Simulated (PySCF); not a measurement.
# C2H2 (SMILES C#C) at r2SCAN/STO-3G

Aim: the energy change on altering one bond length of C2H2 at r2SCAN/STO-3G, from 2 runs. 

The calculation is run with PySCF 2.14.0.

9 further runs of the same task are left out: 3 that didn't finish, 6 set aside as unsound or not needed.

## (1) The system as given

The species is C2H2 (4 atoms), meant as a singlet with charge 0. SMILES: `C#C`. The shape is that of a PBE0-D4/def2-TZVP optimisation.

Bond lengths: C1–C2 1.197 Å, C1–H3 1.065 Å, C2–H4 1.065 Å. Angles: C1–C2–H4 180.0°, C2–C1–H3 180.0°.

## (2) A single-point energy at r2SCAN/STO-3G

The input, job.py:

```python
from pyscf import gto, dft

molecule = gto.M(
    atom='''
C    0.155500  -0.542100   0.200400
C   -0.155500   0.542100  -0.200400
H    0.432200  -1.506500   0.556900
H   -0.432200   1.506500  -0.556900
''',
    basis='sto-3g',
    spin=0,
    max_memory=1860,
    verbose=3,
)

mf = dft.RKS(molecule, xc='r2scan')
mf.conv_tol = 1e-10
mf.grids.level = 5
mf.kernel()
if not mf.converged:
    mf = mf.newton().run(mf.mo_coeff, mf.mo_occ)

e_final = mf.e_tot
print('E = %.10f Eh' % e_final)
```

Launch:

```console
$ OMP_NUM_THREADS=1 python job.py
```

The program printed:

```text
converged SCF energy = -76.3109885974959
E = -76.3109885975 Eh
```

Wall time 1.4 s (1 thread of Arm Neoverse V2, shared host); peak memory 0.17 GiB.

## (3) The distorted shape, same level

The input, job.py:

```python
from pyscf import gto, dft

mol = gto.Mole()
mol.atom = 'C 0.404292 -1.409431 0.521029; C -0.155500 0.542100 -0.200400; H 0.680992 -2.373831 0.877529; H -0.432200 1.506500 -0.556900'
mol.max_memory = 1860
mol.charge = 0
mol.verbose = 3
mol.spin = 0
mol.basis = 'sto-3g'
mol.build()

mf = dft.RKS(mol, xc='r2scan')
mf.grids.level = 5
mf.conv_tol = 1e-10
mf.kernel()
if not mf.converged:
    mf = mf.newton().run(mf.mo_coeff, mf.mo_occ)

e_final = mf.e_tot
print('E = %.10f Eh' % e_final)
```

Launch:

```console
$ OMP_NUM_THREADS=1 python job.py
```

The program printed:

```text
converged SCF energy = -75.8010180444799
E = -75.8010180445 Eh
```

Wall time 2.3 s (1 thread of Arm Neoverse V2, shared host); peak memory 0.17 GiB.

## (4) What came out

At r2SCAN/STO-3G:

| quantity | value |
| --- | --- |
| first shape: total energy | -76.31099 Eh |
| first shape: dipole moment | 0.00 D |
| first shape: HOMO energy | -5.51 eV |
| first shape: LUMO energy | 4.01 eV |
| first shape: HOMO–LUMO gap | 9.52 eV |
| distorted shape: total energy | -75.80102 Eh |
| distorted shape: dipole moment | 0.00 D |
| distorted shape: HOMO energy | -1.59 eV |
| distorted shape: LUMO energy | -1.47 eV |
| distorted shape: HOMO–LUMO gap | 0.13 eV |
| energy change with the C1–C2 bond stretched from 1.197 to 2.155 Å | 13.877 eV |

What this shows: With the C1–C2 bond stretched from 1.197 to 2.155 Å the energy rises by 13.88 eV (320 kcal/mol). The first shape isn't relaxed at this level, so the change isn't measured from a minimum. A restricted reference can't describe the breaking bond well at this length. The minimal basis adds a large error of its own. Mulliken charges (distorted shape) run from -0.14 on C1 to +0.14 on H3; they depend strongly on the basis.
